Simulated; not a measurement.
Input (PBE0/def2-TZVPD):

Input:
```yaml
crystal:
  periodic: [false, false, false]
  atoms:
    - {symbol: C, position_ang: [-0.18331015, 0.82218101, -0.00200557]}
    - {symbol: C, position_ang: [0.95939345, 1.42913572, -0.00491648]}
    - {symbol: Cl, position_ang: [-0.32505073, -0.94519596, 0.00290529]}
    - {symbol: H, position_ang: [-1.15024766, 1.30588412, -0.00222400]}
    - {symbol: H, position_ang: [2.01961031, 1.25454689, -0.00563361]}
basis:
  gaussian:
    orbitals: def2-TZVPD
hamiltonian:
  xc: {name: PBE0}
magnetization: {spin_polarized: true, initial_magnetization: 1}
output: {forces: true}
```

Output:

```
Functional definition: PBE0
integrals: 0.04 GiB planned
758 factors; their error is unknown
mean field: 0.57 GiB planned
mean field evaluation 1: about -14616.2359 eV, gradient 2.9e1 eV
mean field evaluation 2: about -14613.6655 eV, gradient 3.5e1 eV
mean field evaluation 4: about -14620.5607 eV, gradient 2.1e0 eV
mean field evaluation 8: about -14620.5883 eV, gradient 1.3e-1 eV
mean field evaluation 16: about -14620.6147 eV, gradient 5.2e-4 eV
mean field -14620.61466970 eV, -537.2976789030 hartree, gradient 4.3e-5 eV, S^2 0.765086; 0 other end points of the search recorded, 0 dependent functions left out
the calculation of the forces begins
reference -14620.61470847 eV, -537.2976803277 hartree; 16, 15 occupied and 122, 123 virtual orbitals, 758 factors
Total energy: -14620.61470847 eV, -537.2976803277 hartree
Atom 0 at    -0.183310     0.822181    -0.002006 Å, force    -0.024092    -0.438816     0.001207 eV/Å
Atom 1 at     0.959393     1.429136    -0.004916 Å, force    -0.033413    -0.001419     0.000041 eV/Å
Atom 2 at    -0.325051    -0.945196     0.002905 Å, force     0.047533     0.423105    -0.001191 eV/Å
Atom 3 at    -1.150248     1.305884    -0.002224 Å, force    -0.049681     0.024817    -0.000011 eV/Å
Atom 4 at     2.019610     1.254547    -0.005634 Å, force     0.059653    -0.007687    -0.000046 eV/Å
Dipole moment:     0.081051     0.204168    -0.000640 e Å
```

It need not be the lowest isomer of its formula.
